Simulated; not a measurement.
**HF ··· CO₂**

The pair of HF (SMILES F, atoms 1–2) and CO₂ (SMILES O=C=O, atoms 3–5), both closed shells, in one local arrangement (a lower one may exist), relaxed at PBE0-D4/def2-TZVP:

F1  (0.002, 0.093, -2.413)
H2  (-0.078, 0.358, -1.531)
O3  (0.195, -0.818, 2.241)
C4  (0.026, -0.154, 1.315)
O5  (-0.146, 0.522, 0.388)
(Å)

Program: an electronic-structure code. Basis: def2-TZVPPD, with def2-QZVPPD for the basis limit. Cores are frozen in the correlated methods. B3LYP uses VWN-RPA correlation. Extrapolation: Hartree–Fock as exp(−7.88 √X), correlation as X^−2.97. Interaction energies count from these two fragments, frozen as in the pair, with the counterpoise correction; negative means bound.

Q: What is the interaction energy by CCSD(T) at an estimated basis limit (MP2 extrapolated from triple and quadruple zeta, plus CCSD(T) − MP2 in triple zeta)? (To be estimated.)

A: By the calculation: -2.95 kcal/mol. Hartree–Fock alone gives -2.16 kcal/mol at the basis limit. It counts from the two fragments frozen as in the pair.

The same quantity by other methods in triple zeta, and each one's difference from that estimate:
```tsv
method	E_int (kcal/mol)	difference
PBE-D4	-3.15	-0.20
revPBE-D4	-2.45	0.50
BLYP-D4	-2.92	0.03
r2SCAN-D4	-3.07	-0.12
B97M-V	-3.09	-0.15
PBE0-D4	-3.10	-0.16
B3LYP-D4	-3.15	-0.20
HSE06-D4	-3.10	-0.15
wB97X-V	-2.99	-0.04
wB97M-V	-2.97	-0.02
B2PLYP	-2.75	0.20
HF	-2.12	0.83
MP2	-2.58	0.37
CCSD	-2.56	0.39
CCSD(T)	-2.69	0.26
```
Differences are method less estimate.

Q: Which atoms make the shortest contact between the fragments?

A: H2 and O5, 1.93 Å apart.

Basis-set superposition shift (counterpoise-corrected less uncorrected): CCSD(T) 0.45; MP2 0.44; HF 0.03; PBE0-D4 0.04; wB97M-V 0.03 kcal/mol.

No T1 diagnostic of these runs exceeds 0.018.

For scale, one of the runs: CCSD(T)/def2-TZVPPD, 174 basis functions, launched by `dft run in.yaml --threads 2 --pin off --events-out ev --progress --plain --max-ram 5222MiB`. The run took 34 s on 2 CPU threads of an Arm Neoverse V2 (shared host), with 1.7 GiB of host memory at its peak.
